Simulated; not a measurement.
Program: an electronic-structure code.

Input file:

```yaml
crystal:
  periodic: [false, false, false]
  atoms:
    - { symbol: Al, position_ang: [-0.064544, -0.173067, 0.069053] }
    - { symbol: H, position_ang: [-0.164207, -0.213108, 1.633894] }
    - { symbol: O, position_ang: [1.484122, -0.25917, -0.61272] }
    - { symbol: H, position_ang: [1.792315, -0.263281, -1.519193] }
    - { symbol: "N", position_ang: [-1.527166, -0.043633, -0.913231] }
    - { symbol: H, position_ang: [-2.460422, 0.005068, -0.517543] }
    - { symbol: H, position_ang: [-1.583299, -0.004709, -1.92516] }
basis:
  gaussian: { orbitals: def2-SVP }
hamiltonian:
  xc: cam_b3lyp
  dispersion: d4
md:
  timestep: 10.0
  n_steps: 25
  ensemble: nve_milne
  temperature: 2000.0
  initial_velocities: maxwell_boltzmann
  seed: 92787
  masses: [{ species: H, mass: 3.016 }]
```

Launched with:

```bash
$ dft run input.yaml --threads 1 --pin off --max-ram 2048MiB --backend cpu --events-out ev --progress --plain --runs-dir out
```

Problem. What happens when this is run, and what is wrong with the input?

Solution. The time step is many times too long. The program accepted the input, but its numbers aren't properties of this system. The calculation hadn't finished when its time ran out.

```
md step     0: t =     0.00 fs  T =  2000.0 K  F+E_penalty+E_count = -10195.33770185 eV  E_kin = 1.292600 eV  conserved = -10194.04510187 eV  (22 SCF iters)
[... lines left out ...]
Error: SIGTERM received: run cancelled behind 392 evaluations of the mean field
```

Run time: the CAM-B3LYP-D4/def2-SVP dynamics run behind this (7 atoms in its input) was stopped at its time limit after 90 s of wall time on one thread of Arm Neoverse V1, with a peak memory of 0.15 GiB. The host was shared, so the time is rough. The program was a development build.
